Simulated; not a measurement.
A run for the program: R-CCSD(T)/aug-cc-pV(T+d)Z on HCl (SMILES Cl) with ghost functions, monomers drawn apart or pushed together. Files ending in .json are basis or fitting sets from the Basis Set Exchange.

Input:
```yaml
crystal:
  periodic: [false, false, false]
  atoms:
    - {symbol: Cl, position_ang: [-0.16304302, 0.37938654, -0.10163354]}
    - {symbol: H, position_ang: [0.96354067, -0.22873307, -0.19614664]}
basis:
  gaussian:
    orbitals: aug-cc-pV_T+d_Z.json
    ghost_atoms:
      - {symbol: Cl, position_ang: [0.34506958, 0.15185747, 3.35369859]}
      - {symbol: H, position_ang: [-0.02798022, 0.33719019, 2.13483899]}
magnetization: {spin_polarized: false}
correlation: {method: ccsd_t, electrons: outside_noble_gas}
scf: {lower_state_search: off}
```

Q: Give the final energy of this run.

A: -460.3463 hartree (reference determinant -460.1086, T1 diagnostic 0.006).

Q: How many basis functions does it have, and what does it roughly cost on one machine?

A: 156 functions; around 14 core-seconds (rough).
